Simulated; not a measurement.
# C5H12N+: geometry at several levels, part 2 of 2

Wanted for C5H12N+: geometry at several levels. Charge +1.

Gaussian bases.

### Step 5. Relaxation, LDA/def2-SVP

input.yaml

```yaml
crystal:
  periodic: [false, false, false]
  atoms:
    - { symbol: C, position_ang: [1.15300295, 0.98193002, 0.13802963] }
    - { symbol: C, position_ang: [-0.13877012, 1.35986051, -0.60089554] }
    - { symbol: C, position_ang: [-1.34062999, 0.58169343, -0.07541602] }
    - { symbol: "N", position_ang: [-1.06087923, -0.90929936, -0.14226709] }
    - { symbol: C, position_ang: [0.1906582, -1.31350477, 0.61658324] }
    - { symbol: C, position_ang: [1.39155123, -0.53411853, 0.09061612] }
    - { symbol: H, position_ang: [1.08983604, 1.31726615, 1.19630872] }
    - { symbol: H, position_ang: [2.01544077, 1.51670287, -0.3058998] }
    - { symbol: H, position_ang: [-0.36244305, 2.44060499, -0.49506923] }
    - { symbol: H, position_ang: [-0.02960431, 1.17846234, -1.69387628] }
    - { symbol: H, position_ang: [-1.54297527, 0.80492192, 0.99181735] }
    - { symbol: H, position_ang: [-2.26650285, 0.76880789, -0.65375468] }
    - { symbol: H, position_ang: [-1.87821605, -1.4427369, 0.20519805] }
    - { symbol: H, position_ang: [-0.94784282, -1.18157351, -1.13823806] }
    - { symbol: H, position_ang: [-0.01430561, -1.08694437, 1.68261702] }
    - { symbol: H, position_ang: [0.30202287, -2.4100121, 0.50700805] }
    - { symbol: H, position_ang: [2.27422409, -0.82258687, 0.69633903] }
    - { symbol: H, position_ang: [1.61779317, -0.86047369, -0.94945051] }
total_charge: 1
basis:
  gaussian: { orbitals: def2-SVP }
hamiltonian:
  xc: lda
relax:
  f_tol: 0.004
  max_steps: 150
```

Command:

```console
dft run input.yaml --threads 4 --pin off --max-ram 10240MiB --backend cpu --events-out ev --progress --plain --runs-dir out
```

The log of the run:

```text
Warning: RAYON_NUM_THREADS=4 ignored (pool sized by the plan → 4); use --threads N
The last accepted step is kept in <dir> (removed where the run ends without a failure and the disk answers)
Engine: dft, x86_64-unknown-linux-gnu
Functional definition: SPW92
  exchange = slater_x
  correlation = pw_c
1658 factors; their error is unknown
mean field evaluation 1: about -6772.4388 eV, gradient 9.8e1 eV
mean field evaluation 2: about -6728.2843 eV, gradient 1.7e2 eV
mean field evaluation 4: about -6796.8917 eV, gradient 7.4e0 eV
mean field evaluation 8: about -6796.9923 eV, gradient 3.0e-1 eV
mean field evaluation 16: about -6796.8973 eV, gradient 4.1e-3 eV
mean field -6796.89728094 eV, -249.7813679721 hartree, gradient 2.7e-5 eV, S^2 0.000000; 0 other end points of the search recorded, 0 dependent functions left out
the calculation of the forces begins
reference -6796.89731929 eV, -249.7813693815 hartree; 24, 24 occupied and 120, 120 virtual orbitals, 1658 factors
relax step   1: F+E_penalty+E_count = -6796.89728094 eV  Δ(F+E_penalty+E_count) = +0.000e0 eV  max|allowed force component| = 6.231e-1 eV/Å  Δτ_max = 0.0000 Å  (29 SCF iters, accepted)
these checks for a lower state are left out or cut short: starts, cluster_reference, orbital_swaps, neighbouring_geometries, increment
1658 factors; their error is unknown
mean field -6796.92977718 eV, -249.7825621868 hartree, gradient 2.3e-5 eV, S^2 0.000000; 0 other end points of the search recorded, 0 dependent functions left out
the calculation of the forces begins
reference -6796.92981538 eV, -249.7825635909 hartree; 24, 24 occupied and 120, 120 virtual orbitals, 1658 factors
relax step   2: F+E_penalty+E_count = -6796.92977718 eV  Δ(F+E_penalty+E_count) = -3.250e-2 eV  max|allowed force component| = 2.982e-1 eV/Å  Δτ_max = 0.0246 Å  (29 SCF iters, accepted)
these checks for a lower state are left out or cut short: starts, cluster_reference, orbital_swaps, neighbouring_geometries, increment
1658 factors; their error is unknown
mean field evaluation 32: about -6796.9366 eV, gradient 3.3e-3 eV
mean field -6796.93659172 eV, -249.7828126165 hartree, gradient 2.4e-5 eV, S^2 0.000000; 0 other end points of the search recorded, 0 dependent functions left out
the calculation of the forces begins
reference -6796.93662983 eV, -249.7828140173 hartree; 24, 24 occupied and 120, 120 virtual orbitals, 1658 factors
relax step   3: F+E_penalty+E_count = -6796.93659172 eV  Δ(F+E_penalty+E_count) = -6.815e-3 eV  max|allowed force component| = 3.070e-2 eV/Å  Δτ_max = 0.0120 Å  (29 SCF iters, accepted)
these checks for a lower state are left out or cut short: starts, cluster_reference, orbital_swaps, neighbouring_geometries, increment
1658 factors; their error is unknown
mean field -6796.93674958 eV, -249.7828184177 hartree, gradient 2.4e-5 eV, S^2 0.000000; 0 other end points of the search recorded, 0 dependent functions left out
the calculation of the forces begins
reference -6796.93678771 eV, -249.7828198191 hartree; 24, 24 occupied and 120, 120 virtual orbitals, 1658 factors
relax step   4: F+E_penalty+E_count = -6796.93674958 eV  Δ(F+E_penalty+E_count) = -1.579e-4 eV  max|allowed force component| = 1.206e-2 eV/Å  Δτ_max = 0.0028 Å  (30 SCF iters, accepted)
these checks for a lower state are left out or cut short: starts, cluster_reference, orbital_swaps, neighbouring_geometries, increment
1658 factors; their error is unknown
mean field -6796.93676660 eV, -249.7828190433 hartree, gradient 2.4e-5 eV, S^2 0.000000; 0 other end points of the search recorded, 0 dependent functions left out
the calculation of the forces begins
reference -6796.93680474 eV, -249.7828204448 hartree; 24, 24 occupied and 120, 120 virtual orbitals, 1658 factors
relax step   5: F+E_penalty+E_count = -6796.93676660 eV  Δ(F+E_penalty+E_count) = -1.702e-5 eV  max|allowed force component| = 2.956e-3 eV/Å  Δτ_max = 0.0019 Å  (30 SCF iters, accepted)
1658 factors; their error is unknown
mean field evaluation 64: about -6797.0312 eV, gradient 1.2e-1 eV
mean field -6796.93676660 eV, -249.7828190433 hartree, gradient 2.4e-5 eV, S^2 0.000000; 1 other end points of the search recorded, 0 dependent functions left out
the calculation of the forces begins
reference -6796.93680474 eV, -249.7828204448 hartree; 24, 24 occupied and 120, 120 virtual orbitals, 1658 factors
Total energy: -6796.93680474 eV, -249.7828204448 hartree
Atom 0 at     1.137283     0.969942     0.140000 Å, force    -0.000460    -0.000193     0.000485 eV/Å
Atom 1 at    -0.136905     1.339602    -0.595971 Å, force     0.000296    -0.000109    -0.000420 eV/Å
Atom 2 at    -1.320984     0.568613    -0.071203 Å, force     0.000107     0.001193    -0.000022 eV/Å
Atom 3 at    -1.046139    -0.897851    -0.143665 Å, force     0.000026     0.001130     0.002956 eV/Å
Atom 4 at     0.182746    -1.292424     0.608306 Å, force     0.001127    -0.000053     0.000439 eV/Å
Atom 5 at     1.372118    -0.527986     0.085928 Å, force     0.000121     0.000104    -0.000499 eV/Å
Atom 6 at     1.063717     1.298761     1.203371 Å, force    -0.000316    -0.000371    -0.000316 eV/Å
Atom 7 at     2.004536     1.513916    -0.289369 Å, force     0.000225     0.000008    -0.000469 eV/Å
Atom 8 at    -0.362141     2.424131    -0.505962 Å, force    -0.000016     0.000188     0.000339 eV/Å
Atom 9 at    -0.023121     1.148646    -1.690602 Å, force    -0.000168    -0.000679     0.000385 eV/Å
Atom 10 at    -1.511299     0.794815     1.001914 Å, force     0.000776    -0.000475     0.000020 eV/Å
Atom 11 at    -2.255170     0.768501    -0.637634 Å, force    -0.000171    -0.000037    -0.000270 eV/Å
Atom 12 at    -1.867312    -1.436940     0.197103 Å, force    -0.000879    -0.001389    -0.001840 eV/Å
Atom 13 at    -0.920677    -1.162171    -1.145224 Å, force     0.000280    -0.000010    -0.000641 eV/Å
Atom 14 at    -0.018282    -1.052960     1.676581 Å, force    -0.000226     0.000765    -0.000434 eV/Å
Atom 15 at     0.299431    -2.393108     0.516747 Å, force     0.000009    -0.000260    -0.000190 eV/Å
Atom 16 at     2.263005    -0.824785     0.680290 Å, force     0.000055     0.000103     0.000371 eV/Å
Atom 17 at     1.591553    -0.849702    -0.960960 Å, force    -0.000785     0.000087     0.000107 eV/Å
Dipole moment:    -0.633835    -0.540460    -0.077554 e Å
```

Wall time 15 s (4 threads of Intel Xeon at 2.50GHz (Skylake/Cascade Lake), shared host); peak memory 0.21 GiB.

The steps of the relaxation:

| step | E - E(step 1) (eV) | largest force component (eV/Å) |
| --- | --- | --- |
| 1 | 0.0000 | 0.6231 |
| 2 | -0.0325 | 0.2982 |
| 3 | -0.0393 | 0.0307 |
| 4 | -0.0395 | 0.0121 |
| 5 | -0.0395 | 0.0030 |

Step 1 is the start.

Before: Bond lengths (14 of 18 bonds, heavy atoms first): C1–C2 1.535 Å, C2–C3 1.525 Å, C3–N4 1.518 Å, N4–C5 1.518 Å, C1–C6 1.535 Å, C5–C6 1.525 Å, C1–H7 1.112 Å, C1–H8 1.108 Å, C2–H9 1.109 Å, C2–H10 1.113 Å, C3–H11 1.109 Å, C3–H12 1.108 Å, N4–H13 1.036 Å, N4–H14 1.039 Å. Angles (14 of 36 angles, heavy atoms first): C1–C2–C3 111.8°, C2–C1–C6 111.0°, C2–C3–N4 109.9°, C3–N4–C5 113.0°, N4–C5–C6 109.9°, C1–C6–C5 111.8°, C1–C2–H9 111.3°, C1–C2–H10 110.5°, C3–C2–H9 107.8°, C3–C2–H10 109.4°, C2–C1–H7 109.6°, C2–C1–H8 110.1°, C6–C1–H7 109.6°, C6–C1–H8 110.1°.

After: Bond lengths (14 of 18 bonds, heavy atoms first): C1–C2 1.517 Å, C2–C3 1.507 Å, C3–N4 1.494 Å, N4–C5 1.494 Å, C1–C6 1.517 Å, C5–C6 1.507 Å, C1–H7 1.115 Å, C1–H8 1.110 Å, C2–H9 1.111 Å, C2–H10 1.117 Å, C3–H11 1.113 Å, C3–H12 1.111 Å, N4–H13 1.040 Å, N4–H14 1.043 Å. Angles (14 of 36 angles, heavy atoms first): C1–C2–C3 111.5°, C2–C1–C6 110.7°, C2–C3–N4 109.9°, C3–N4–C5 112.7°, N4–C5–C6 109.9°, C1–C6–C5 111.5°, C1–C2–H9 111.6°, C1–C2–H10 110.4°, C3–C2–H9 108.2°, C3–C2–H10 109.5°, C2–C1–H7 109.6°, C2–C1–H8 110.4°, C6–C1–H7 109.6°, C6–C1–H8 110.4°.

### Step 6. Relaxation, PBE-D4/def2-SVP

input.yaml, as its differences from that of step 5:

```diff
@@ -25,3 +25,4 @@
 hamiltonian:
-  xc: lda
+  xc: pbe
+  dispersion: d4
 relax:
```

Command:

```console
dft run input.yaml --threads 4 --pin off --max-ram 10240MiB --backend cpu --events-out ev --progress --plain --runs-dir out
```

The log of the run:

```text
Warning: RAYON_NUM_THREADS=4 ignored (pool sized by the plan → 4); use --threads N
[... 2 set-up lines as earlier in the session ...]
Functional definition: PBE
  parameter kappa = 0.804
  parameter beta = 0.06672455060314922
  exchange = pbe_x(kappa = kappa, mu = beta*pi^2/3)
  correlation = pbe_c(beta = beta)
1658 factors; their error is unknown
mean field evaluation 1: about -6828.5359 eV, gradient 9.3e1 eV
mean field evaluation 2: about -6790.7284 eV, gradient 1.5e2 eV
mean field evaluation 4: about -6850.5924 eV, gradient 6.6e0 eV
mean field evaluation 8: about -6850.6658 eV, gradient 2.6e-1 eV
mean field evaluation 16: about -6850.5676 eV, gradient 4.2e-3 eV
mean field -6850.56758922 eV, -251.7537154224 hartree, gradient 2.7e-5 eV, S^2 0.000000; 0 other end points of the search recorded, 0 dependent functions left out
the calculation of the forces begins
reference -6850.56763033 eV, -251.7537169330 hartree; 24, 24 occupied and 120, 120 virtual orbitals, 1658 factors
relax step   1: F+E_penalty+E_count = -6850.91927030 eV  Δ(F+E_penalty+E_count) = +0.000e0 eV  max|allowed force component| = 2.699e-2 eV/Å  Δτ_max = 0.0000 Å  (29 SCF iters, accepted)
these checks for a lower state are left out or cut short: starts, cluster_reference, orbital_swaps, neighbouring_geometries, increment
1658 factors; their error is unknown
mean field -6850.56763132 eV, -251.7537169697 hartree, gradient 2.2e-5 eV, S^2 0.000000; 0 other end points of the search recorded, 0 dependent functions left out
the calculation of the forces begins
reference -6850.56767242 eV, -251.7537184800 hartree; 24, 24 occupied and 120, 120 virtual orbitals, 1658 factors
relax step   2: F+E_penalty+E_count = -6850.91939234 eV  Δ(F+E_penalty+E_count) = -1.220e-4 eV  max|allowed force component| = 1.063e-2 eV/Å  Δτ_max = 0.0043 Å  (29 SCF iters, accepted)
these checks for a lower state are left out or cut short: starts, cluster_reference, orbital_swaps, neighbouring_geometries, increment
1658 factors; their error is unknown
mean field evaluation 32: about -6850.5677 eV, gradient 3.6e-3 eV
mean field -6850.56765574 eV, -251.7537178668 hartree, gradient 2.2e-5 eV, S^2 0.000000; 0 other end points of the search recorded, 0 dependent functions left out
the calculation of the forces begins
reference -6850.56769683 eV, -251.7537193768 hartree; 24, 24 occupied and 120, 120 virtual orbitals, 1658 factors
relax step   3: F+E_penalty+E_count = -6850.91943583 eV  Δ(F+E_penalty+E_count) = -4.349e-5 eV  max|allowed force component| = 2.862e-3 eV/Å  Δτ_max = 0.0050 Å  (29 SCF iters, accepted)
1658 factors; their error is unknown
mean field -6850.56765574 eV, -251.7537178668 hartree, gradient 2.2e-5 eV, S^2 0.000000; 1 other end points of the search recorded, 0 dependent functions left out
the calculation of the forces begins
reference -6850.56769683 eV, -251.7537193768 hartree; 24, 24 occupied and 120, 120 virtual orbitals, 1658 factors
Total energy: -6850.91947692 eV, -251.7666470569 hartree
Atom 0 at     1.151595     0.981582     0.140209 Å, force     0.001004    -0.000229    -0.002862 eV/Å
Atom 1 at    -0.137909     1.359249    -0.601788 Å, force     0.000040     0.001035     0.002233 eV/Å
Atom 2 at    -1.339499     0.582351    -0.076814 Å, force    -0.000367     0.000925    -0.001082 eV/Å
Atom 3 at    -1.061005    -0.908865    -0.140901 Å, force    -0.001936    -0.001760    -0.001824 eV/Å
Atom 4 at     0.192042    -1.313111     0.615262 Å, force     0.001420    -0.000989    -0.000213 eV/Å
Atom 5 at     1.391542    -0.533624     0.089341 Å, force     0.000175     0.000797     0.002297 eV/Å
Atom 6 at     1.085435     1.314663     1.198867 Å, force    -0.000223     0.000270     0.001236 eV/Å
Atom 7 at     2.014334     1.517716    -0.300635 Å, force     0.001125     0.001086     0.000453 eV/Å
Atom 8 at    -0.361696     2.439867    -0.497129 Å, force    -0.000466     0.001311    -0.000646 eV/Å
Atom 9 at    -0.026494     1.176769    -1.694077 Å, force     0.000517    -0.000080    -0.001063 eV/Å
Atom 10 at    -1.543606     0.806716     0.989646 Å, force    -0.000985     0.001013     0.000758 eV/Å
Atom 11 at    -2.264045     0.767993    -0.657341 Å, force    -0.001184     0.000391    -0.000282 eV/Å
Atom 12 at    -1.877203    -1.438888     0.213675 Å, force    -0.000385     0.000149     0.001290 eV/Å
Atom 13 at    -0.953744    -1.185468    -1.135830 Å, force    -0.000983    -0.001167    -0.001055 eV/Å
Atom 14 at    -0.012155    -1.088621     1.681679 Å, force     0.000406    -0.000720     0.001399 eV/Å
Atom 15 at     0.303096    -2.409129     0.502709 Å, force     0.000135    -0.001248     0.000328 eV/Å
Atom 16 at     2.274441    -0.822660     0.694086 Å, force     0.001275    -0.000834     0.000147 eV/Å
Atom 17 at     1.617231    -0.857540    -0.951307 Å, force     0.000431     0.000048    -0.001113 eV/Å
Dipole moment:    -0.636907    -0.540474    -0.070812 e Å
```

Wall time 17 s (4 threads of Intel Xeon at 2.50GHz (Skylake/Cascade Lake), shared host); peak memory 0.21 GiB.

Relaxation path:

| step | energy from step 1 (eV) | largest force component (eV/Å) |
| --- | --- | --- |
| 1 | 0.0000 | 0.0270 |
| 2 | -0.0001 | 0.0106 |
| 3 | -0.0002 | 0.0029 |

Step 1 is the start.

Before: Bond lengths (14 of 18 bonds, heavy atoms first): C1–C2 1.535 Å, C2–C3 1.525 Å, C3–N4 1.518 Å, N4–C5 1.518 Å, C1–C6 1.535 Å, C5–C6 1.525 Å, C1–H7 1.112 Å, C1–H8 1.108 Å, C2–H9 1.109 Å, C2–H10 1.113 Å, C3–H11 1.109 Å, C3–H12 1.108 Å, N4–H13 1.036 Å, N4–H14 1.039 Å. Angles (14 of 36 angles, heavy atoms first): C1–C2–C3 111.8°, C2–C1–C6 111.0°, C2–C3–N4 109.9°, C3–N4–C5 113.0°, N4–C5–C6 109.9°, C1–C6–C5 111.8°, C1–C2–H9 111.3°, C1–C2–H10 110.5°, C3–C2–H9 107.8°, C3–C2–H10 109.4°, C2–C1–H7 109.6°, C2–C1–H8 110.1°, C6–C1–H7 109.6°, C6–C1–H8 110.1°.

After: Bond lengths (14 of 18 bonds, heavy atoms first): C1–C2 1.535 Å, C2–C3 1.524 Å, C3–N4 1.518 Å, N4–C5 1.518 Å, C1–C6 1.535 Å, C5–C6 1.524 Å, C1–H7 1.112 Å, C1–H8 1.107 Å, C2–H9 1.108 Å, C2–H10 1.113 Å, C3–H11 1.109 Å, C3–H12 1.107 Å, N4–H13 1.036 Å, N4–H14 1.038 Å. Angles (14 of 36 angles, heavy atoms first): C1–C2–C3 111.7°, C2–C1–C6 111.0°, C2–C3–N4 110.0°, C3–N4–C5 113.1°, N4–C5–C6 110.0°, C1–C6–C5 111.7°, C1–C2–H9 111.3°, C1–C2–H10 110.5°, C3–C2–H9 107.8°, C3–C2–H10 109.5°, C2–C1–H7 109.7°, C2–C1–H8 110.1°, C6–C1–H7 109.7°, C6–C1–H8 110.1°.

### Step 7. Geometries side by side

```tsv
level	C1–C2 (Å)	C1–C6 (Å)	C2–C3 (Å)	rotational constants (MHz)	CPU time
HF/STO-3G	1.5439	1.5439	1.5421	4269.2, 4183.2, 2410.7	25 s
HF/6-31G*	1.5314	1.5314	1.5233	4360.8, 4281.1, 2462.6	67 s
LDA/def2-SVP	1.5172	1.5172	1.5073	4415.9, 4311.4, 2500.6	51 s
PBE-D4/def2-SVP	1.5349	1.5349	1.5241	4309.7, 4223.9, 2436.3	55 s
```

Constants are for the commonest isotopes at the equilibrium geometry; times are CPU times of the relaxations.

### Step 8. What came out

The summary covers parts 1 to 2.

| quantity | value |
| --- | --- |
| C1–C2 at PBE-D4/def2-SVP | 1.535 Å |
| C1–C6 at PBE-D4/def2-SVP | 1.535 Å |
| C2–C3 at PBE-D4/def2-SVP | 1.524 Å |

In words: The C1–C2 distance spreads over 0.027 Å, from LDA/def2-SVP (shortest) to HF/STO-3G.
